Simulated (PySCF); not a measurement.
# singlet AlO+ at 6 levels

We compute a comparison of 6 runs (B2PLYP/STO-3G, SVWN5/STO-3G, MP2/STO-3G, CCSDT(Q)/STO-3G, CCSDTQ/STO-3G, NEVPT2(2,2)/STO-3G) of singlet AlO+. 

The calculation is run with PySCF 2.14.0.

33 further runs of the same task are left out: 8 that didn't finish, 25 set aside as unsound or not needed.

## 1. Starting point

AlO+: 2 atoms, total charge +1, spin state singlet. SMILES of the parent species: `[O]=[Al]`. Geometry: a GFN2-xTB relaxation, a rough one for these elements and not checked as a minimum. That shape belongs to the parent species and isn't relaxed for this state.

Bond lengths: O1–Al2 1.570 Å.

## 2. The energy at B2PLYP/STO-3G (run 1)

input.py reads:

```python
from pyscf import gto, dft, mp

mol = gto.M(
    atom='''
O      0.000000     0.000000     0.000000
Al     0.000000     0.000000     2.966965
''',
    max_memory=1860,
    verbose=3,
    charge=1,
    basis='sto-3g',
    spin=0,
    unit='bohr',
)

ks = dft.RKS(mol)
ks.xc = '0.53*HF + 0.47*B88, 0.73*LYP'
ks.grids.level = 5
ks.conv_tol = 1e-10
ks.kernel()
if not ks.converged:
    ks = ks.newton().run(ks.mo_coeff, ks.mo_occ)

pt = mp.MP2(ks, frozen=6).run()
etot = ks.e_tot + 0.27 * pt.e_corr
print('PT2 part  %.8f' % (0.27 * pt.e_corr))
print('E(%s) = %.9f' % ('B2PLYP', etot))
```

Command:

```
$ OMP_NUM_THREADS=1 python input.py
```

What it wrote:

```text
converged SCF energy = -313.10398574268
E(RMP2) = -313.310045155627  E_corr = -0.206059412947267
E(SCS-RMP2) = -313.309145500427  E_corr = -0.205159757746564
PT2 part  -0.05563604
E(B2PLYP) = -313.159621784
```

Wall time 1.6 s (1 thread of Arm Neoverse V1, shared host); peak memory 0.16 GiB.

## 3. A single-point energy at SVWN5/STO-3G (run 2)

run.py reads:

```python
from pyscf import gto, dft

mol = gto.Mole()
mol.atom = '''
O        0.000000       0.000000       0.000000
Al       0.000000       0.000000       1.570050
'''
mol.charge = 1
mol.max_memory = 1860
mol.verbose = 3
mol.basis = 'sto-3g'
mol.build()

mf = dft.RKS(mol)
mf.xc = 'svwn'
mf.grids.level = 5
mf.conv_tol = 1e-10
mf.kernel()
if not mf.converged:
    mf = mf.newton().run(mf.mo_coeff, mf.mo_occ)

e_final = mf.e_tot
print('Final energy', e_final)
```

Command:

```
$ OMP_NUM_THREADS=1 python run.py
```

What it wrote:

```text
converged SCF energy = -311.746933346982
Final energy -311.7469333469817
```

Run time: 1.3 s. Hardware: 1 thread of Arm Neoverse V1, shared host; peak memory 0.13 GiB.

Runs 3 to 5 aren't shown in full; the table further down has their settings and results.

## 4. The energy at NEVPT2(2,2)/STO-3G (run 6)

calc.py reads:

```python
import numpy
from pyscf import gto, scf, mp, mcscf, mrpt

system = gto.M(
    atom='''
O      0.000000     0.000000     0.000000
Al     0.000000     0.000000     2.966965
''',
    charge=1,
    max_memory=1860,
    unit='bohr',
    basis='sto-3g',
    verbose=4,
)

myscf = system.RHF()
myscf.conv_tol = 1e-10
myscf.kernel()
if not myscf.converged:
    myscf = myscf.newton().run(myscf.mo_coeff, myscf.mo_occ)

pt = mp.MP2(scf.addons.convert_to_uhf(myscf)).run()
noons, natorbs = mcscf.addons.make_natural_orbitals(pt)
print('natural occupations', numpy.round(noons[:40], 4))
cas = mcscf.CASSCF(myscf, 2, 2)
cas.fix_spin_(ss=0.0)
cas.natorb = True
cas.kernel(natorbs)
e_pt2 = mrpt.NEVPT(cas).kernel()
etot = cas.e_tot + e_pt2
print(f'total energy: {etot:.8f} hartree')
```

Command:

```
$ OMP_NUM_THREADS=1 python calc.py
```

What it wrote:

```text
PySCF version 2.14.0

[... 60 lines left out ...]
converged SCF energy = -312.541089140105
[... 53 lines left out ...]
1-step CASSCF converged in   3 macro ( 25 JK   8 micro) steps
[... 11 lines left out ...]
CASSCF energy = -312.612995232240
[... 23 lines left out ...]
Nevpt2 Energy = -0.053964115323508
total energy: -312.66695935 hartree
```

It took 0.93 s on 1 thread of Arm Neoverse V1, shared host; peak memory 0.12 GiB.

## 5. The series

```
run               level  frozen core orbitals  integration grid  energy (Eh)  HOMO energy (eV)  LUMO energy (eV)  HOMO–LUMO gap (eV)  wall time
  1       B2PLYP/STO-3G                     6                 5  -313.159622            -14.56             -8.27                6.29      1.6 s
  2        SVWN5/STO-3G                     –                 5  -311.746933            -11.41            -11.15                0.26      1.3 s
  3          MP2/STO-3G                     6                 –  -312.643728            -16.86             -5.20               11.66     0.72 s
  4     CCSDT(Q)/STO-3G                     6                 –  -312.692280            -16.86             -5.20               11.66     0.85 s
  5       CCSDTQ/STO-3G                     6                 –  -312.691021            -16.86             -5.20               11.66      2.6 s
  6  NEVPT2(2,2)/STO-3G                     –                 –  -312.666959            -16.86             -5.20               11.66     0.93 s
```

## 6. Results

| quantity | value |
| --- | --- |
| run 6: total energy | -312.66696 Eh |
| run 6: HOMO energy (Hartree–Fock orbitals) | -16.86 eV |
| run 6: LUMO energy (Hartree–Fock orbitals) | -5.20 eV |
| run 6: HOMO–LUMO gap (Hartree–Fock orbitals) | 11.66 eV |

In words: Totals of different functionals can't be ranked against each other. In runs 1, 2, 3, 4, 5, 6 the basis is minimal, so the values are rough. All runs together took 8.1 s, the longest 2.6 s.
